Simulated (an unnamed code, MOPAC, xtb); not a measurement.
Noncovalent pair: NH3 (SMILES N) (first 4 atoms) with C2H4 (SMILES C=C); geometry from B3LYP-D3(BJ)/def2-TZVP, rigid monomers moved along the line of their centres of mass till N1···H10 is 2.26 Å.
(charge 0, multiplicity 1):
```xyz
10

N      0.123    -0.087    -0.166
H      0.329     0.708    -0.760
H      0.724    -0.849    -0.460
H     -0.833    -0.365    -0.354
C     -0.426    -0.320     3.890
C      0.368     0.414     3.123
H     -1.117    -1.039     3.466
H     -0.422    -0.235     4.971
H      1.057     1.131     3.557
H      0.362     0.326     2.042
```

Monomers are frozen at their geometry in the pair; levels with a basis set take the counterpoise correction.

The state that AM1 reach isn't checked.

Programs: the unnamed code with Gaussian orbitals; MOPAC for AM1 (differences of heats of formation); xtb for the GFN methods. Values without a source in brackets are computed.

Question: Estimate the interaction energy that AM1 returns for this input.

Answer: 4 kJ/mol
